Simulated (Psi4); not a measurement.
# CH5AlO (SMILES [CH3][AlH][OH]) at wB97X/aug-cc-pVDZ

Aim: the vertical ionisation energy of CH5AlO at wB97X/aug-cc-pVDZ, from 2 runs. 

The calculation is run with Psi4 1.11.

1 further run of the same task is left out (set aside as unsound or not needed).

### Step 1. The molecule

CH5AlO: 8 atoms, total charge 0, spin state singlet. SMILES: `[CH3][AlH][OH]`. The shape is that of a PBE0-D4/def2-TZVP optimisation. This is one conformer, not always the lowest.

Bond lengths: C1–Al2 1.941 Å, Al2–O3 1.701 Å, C1–H4 1.095 Å, C1–H5 1.092 Å, C1–H6 1.095 Å, Al2–H7 1.589 Å, O3–H8 0.956 Å. Angles: C1–Al2–O3 117.6°, C1–Al2–H7 124.2°, O3–Al2–H7 118.3°, Al2–C1–H4 111.0°, Al2–C1–H5 111.9°, Al2–C1–H6 111.2°, Al2–O3–H8 122.5°, H4–C1–H5 107.9°, H4–C1–H6 106.4°, H5–C1–H6 108.2°.

### Step 2. Energy and gradient at wB97X/aug-cc-pVDZ

Contents of ch5alo.py:

```python
import psi4

psi4.set_memory(1600000000)
psi4.set_num_threads(1)
psi4.set_output_file('output.dat', False)

mol = psi4.geometry("""
0 1
C     -0.777900     0.982200    -0.070900
Al     0.579700    -0.394200    -0.239900
O      0.544600    -1.676400     0.876800
H     -0.325100     1.954500     0.149300
H     -1.491400     0.755400     0.724300
H     -1.335700     1.105000    -1.004800
H      1.716800    -0.394500    -1.350200
H      1.181200    -2.389100     0.859500
symmetry c1
""")

psi4.set_options({
    'basis': 'aug-cc-pVDZ',
    'puream': True,
    'e_convergence': 1e-09,
    'd_convergence': 1e-08,
    'scf_type': 'pk',
    'dft_radial_points': 99,
    'dft_spherical_points': 590,
})

e_tot = psi4.gradient("WB97X")
print('gradient / Eh bohr^-1')
print(e_tot.np.round(6))
```

Command:

```console
python ch5alo.py
```

output.dat:

```text
[...]
  Running in c1 symmetry.
[...]
  Nuclear repulsion =   98.976519589456259
[...]
  Multiplicity = 1
[...]
  Nalpha       = 16
  Nbeta        = 16
[...]
    Number of basis functions: 118
[...]
   @RKS iter   1:  -358.44748406451379   -7.07881e-01   7.56642e-03 ADIIS/DIIS
[...]
   @RKS iter  11:  -358.79658248963597   -6.99174e-12   2.95970e-09 DIIS
[...]
    Orbital Energies [Eh]
    ---------------------
    Doubly Occupied:
       1A    -56.064034     2A    -19.196686     3A    -10.242275
       4A     -4.242997     5A     -2.797520     6A     -2.791323
       7A     -2.788901     8A     -1.098173     9A     -0.808638
      10A     -0.609342    11A     -0.506793    12A     -0.500039
      13A     -0.484972    14A     -0.431492    15A     -0.429707
      16A     -0.383256
[...]
  @RKS Final Energy:  -358.79658248963597
   => Energetics <=
    Nuclear Repulsion Energy =             98.9765195894562595
    One-Electron Energy =                -691.9930396720842509
    Two-Electron Energy =                 259.2440114961754034
    DFT Exchange-Correlation Energy =     -25.0240739031833996
    Empirical Dispersion Energy =           0.0000000000000000
    VV10 Nonlocal Energy =                  0.0000000000000000
    Total Energy =                       -358.7965824896359663
[...]
 Multipole Moments:
 ------------------------------------------------------------------------------------
     Multipole            Electronic (a.u.)      Nuclear  (a.u.)        Total (a.u.)
 ------------------------------------------------------------------------------------
 L = 1.  Multiply by 2.5417464519 to convert [e a0] to [Debye]
 Dipole X            :          1.8805873           -1.6992621            0.1813252
 Dipole Y            :         -2.8500302            2.8690055            0.0189753
 Dipole Z            :          0.5463125           -0.7373228           -0.1910103
 Magnitude           :                                                    0.2640527
[...]
  -Total Gradient:
     Atom            X                  Y                   Z
    ------   -----------------  -----------------  -----------------
       1       -0.001584967529     0.001663185869     0.000212012522
       2       -0.001488045394    -0.010485476337     0.010341623706
       3        0.000029769541     0.011221534513    -0.009499354215
       4       -0.001640204966    -0.003875962428    -0.000908449060
       5        0.002938552182     0.000874571888    -0.003234836768
       6        0.002284876747    -0.000535889830     0.003531281416
       7       -0.000499196138     0.000259286465     0.000245849260
       8       -0.000127558687     0.001057580911    -0.000760076135
[...]
```

The script printed:

```text
gradient / Eh bohr^-1
[[-1.5850e-03  1.6630e-03  2.1200e-04]
 [-1.4880e-03 -1.0485e-02  1.0342e-02]
 [ 3.0000e-05  1.1222e-02 -9.4990e-03]
 [-1.6400e-03 -3.8760e-03 -9.0800e-04]
 [ 2.9390e-03  8.7500e-04 -3.2350e-03]
 [ 2.2850e-03 -5.3600e-04  3.5310e-03]
 [-4.9900e-04  2.5900e-04  2.4600e-04]
 [-1.2800e-04  1.0580e-03 -7.6000e-04]]
```

Wall time 38 s (1 thread of AMD EPYC 9R45 (Zen 5), shared host); peak memory 0.98 GiB.

### Step 3. The doublet cation: a single-point energy at U-wB97X/aug-cc-pVDZ

Contents of ch5alo.dat:

```
memory 1600 MB

molecule system {
  1 2
  C
  Al 1 1.940648
  O 2 1.700673 1 117.58786
  H 1 1.094935 2 110.97909 3 117.34806
  H 1 1.092183 4 107.94678 2 122.97387
  H 1 1.09471 5 108.15274 4 -114.76417
  H 2 1.589265 3 118.25246 1 179.89725
  H 3 0.955772 2 122.45002 7 0.12113
  symmetry c1
  no_reorient
  no_com
}

set {
  basis aug-cc-pVDZ
  reference uks
  puream true
  e_convergence 1e-09
  d_convergence 1e-08
  scf_type pk
  dft_radial_points 99
  dft_spherical_points 590
  maxiter 200
}

e, wfn = energy("wb97x", return_wfn=True)
oeprop(wfn, "MULLIKEN_CHARGES", "MAYER_INDICES", "WIBERG_LOWDIN_INDICES")
```

Command:

```console
psi4 ch5alo.dat ch5alo.out -n 1
```

ch5alo.out, cut to the lines that bear on the results:

```text
[...]
  Running in c1 symmetry.
[...]
  Nuclear repulsion =   98.976517774898312
[...]
  Multiplicity = 2
[...]
  Nalpha       = 16
  Nbeta        = 15
[...]
    Number of basis functions: 118
[...]
   @UKS iter   1:  -358.04887641144529   -3.09274e-01   7.20816e-03 ADIIS/DIIS
[...]
   @UKS iter  18:  -358.40931263748314   -3.63798e-12   3.08528e-09 DIIS
[...]
   @S^2 Observed:                7.692589442E-01
[...]
  @UKS Final Energy:  -358.40931263748314
   => Energetics <=
    Nuclear Repulsion Energy =             98.9765177748983120
    One-Electron Energy =                -683.9489622824401067
    Two-Electron Energy =                 251.4304361723620502
    DFT Exchange-Correlation Energy =     -24.8673043023034381
    Empirical Dispersion Energy =           0.0000000000000000
    VV10 Nonlocal Energy =                  0.0000000000000000
    Total Energy =                       -358.4093126374831400
[...]
 Multipole Moments:
 ------------------------------------------------------------------------------------
     Multipole            Electronic (a.u.)      Nuclear  (a.u.)        Total (a.u.)
 ------------------------------------------------------------------------------------
 L = 1.  Multiply by 2.5417464519 to convert [e a0] to [Debye]
 Dipole X            :          0.0079736           -0.0114076           -0.0034341
 Dipole Y            :          0.0272356            1.2963923            1.3236279
 Dipole Z            :          2.6494485           -3.1593613           -0.5099128
 Magnitude           :                                                    1.4184547
[...]
  Mulliken Charges: (a.u.)
   Center  Symbol    Alpha    Beta     Spin     Total
       1     C     3.07111  2.52886  0.54225  0.40004
       2    AL     6.08400  5.96173  0.12226  0.95427
       3     O     4.31793  4.23832  0.07961 -0.55625
       4     H     0.51373  0.53309 -0.01936 -0.04681
       5     H     0.53084  0.54238 -0.01154 -0.07322
       6     H     0.51823  0.53737 -0.01914 -0.05561
       7     H     0.51347  0.21391  0.29956  0.27262
       8     H     0.45069  0.44434  0.00635  0.10496
   Total alpha = 16.00000, Total beta = 15.00000, Total charge =  1.00000
[...]
```

It took 48 s on 1 thread of AMD EPYC 9R45 (Zen 5), shared host; peak memory 1 GiB.

### Step 4. Results

Level: wB97X/aug-cc-pVDZ.

| quantity | value |
| --- | --- |
| singlet CH5AlO: total energy | -358.79658 Eh |
| singlet CH5AlO: dipole moment | 0.67 D |
| singlet CH5AlO: HOMO energy | -10.43 eV |
| singlet CH5AlO: LUMO energy | 0.89 eV |
| singlet CH5AlO: HOMO–LUMO gap | 11.32 eV |
| singlet CH5AlO: largest force on an atom | 0.761 eV/Å |
| doublet cation: total energy | -358.40931 Eh |
| doublet cation: HOMO energy (highest over α and β) | -17.11 eV |
| doublet cation: LUMO energy (lowest over α and β) | -10.62 eV |
| doublet cation: ⟨S²⟩ | 0.769 |
| vertical ionisation energy (to the doublet cation) | 10.538 eV |

What this shows: The vertical ionisation energy comes to 10.54 eV (1017 kJ/mol). The largest force (singlet CH5AlO) is 0.76 eV/Å: the shape isn't a stationary point for this species at this level. The negative HOMO energy of the first species, 10.43 eV, lies 0.11 eV below that difference.
